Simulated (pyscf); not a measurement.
**Concerted two-bond exchange: F–CH=CH–F → F–CH=CH–F**

Gas phase, singlet surface, charge 0. Both sides are the trans (E) isomer. Bonds broken: F1–C3, C2–F4. Bonds formed: F1–C2, C3–F4. Single points on ωB97X-D3(BJ)/def2-SVP structures (PySCF, gas phase). MP2 and CC: frozen core, UHF for open shells. ΔMP2 is the change of the MP2 total energy from the triple- to the quadruple-zeta basis.

Transition state (Å):

```xyz
6

F      1.4529     1.1961     0.6226
C      0.4762     0.2997    -0.6278
C     -0.0001     0.1013     0.5156
F     -0.9764    -0.7949    -0.7350
H      0.8870     0.4708    -1.6139
H     -0.4108    -0.0698     1.5017
```

One imaginary mode, 1121i cm⁻¹; descent along it reached the two sides named.

```
bond   change  reactant side (Å)  saddle  product side
-----  ------  -----------------  ------  ------------
F1–C3  breaks              1.336   1.822         2.316
C2–F4  breaks              1.336   1.822         2.317
F1–C2   forms              2.316   1.822         1.336
C3–F4   forms              2.316   1.822         1.337
```

Electronic energies relative to the trans reactant (kJ/mol):

```csv
level,barrier,reaction energy,reverse barrier
ωB97X-D3(BJ)/def2-TZVP,483.0,0.0,483.0
PBE/def2-TZVP,414.7,0.0,414.7
r²SCAN/def2-TZVP,437.6,0.0,437.6
B3LYP-D3(BJ)/def2-TZVP,449.2,0.0,449.2
PBE0-D3(BJ)/def2-TZVP,477.7,0.0,477.7
M06-2X/def2-TZVP,514.6,0.0,514.6
ωB97M-D3(BJ)/def2-TZVP,472.3,0.0,472.3
HF/def2-TZVP,571.1,0.0,571.1
MP2/def2-QZVPP,473.4,0.0,473.4
CCSD/def2-TZVPP,506.2,0.0,506.2
CCSD(T)/def2-TZVPP,475.2,0.0,475.2
CCSD(T)/def2-TZVPP + ΔMP2(QZVPP),466.0,0.0,466.0
```

With CCSD(T)/def2-TZVPP + ΔMP2(QZVPP) energies and thermal terms (ideal gas, 1 atm, RRHO with modes under 100 cm⁻¹ raised to 100, one conformer, R ln 2 for rigid chiral ones), in kJ/mol:

```csv
T (K),ΔH‡,ΔG‡,ΔH,ΔG
298,451.8,449.6,0.0,0.0
600,453.9,446.5,0.0,0.0
900,454.0,442.7,0.0,0.0
1200,452.9,439.0,0.0,0.0
```

The same reactants have a lower exit, to HF + HC≡C–F (barrier +366.3 kJ/mol at ωB97M-D3(BJ), against +472.3 kJ/mol here). trans-F–CH=CH–F lies 46.1 kJ/mol over its isomer H₂C=C(F)–F, and others may lie lower still (electronic energy, ωB97M-D3(BJ)). One saddle was located; it need not be the lowest between these sides. The CCSD(T) − MP2 part came from the unnamed code, without density fitting, on the same reference.
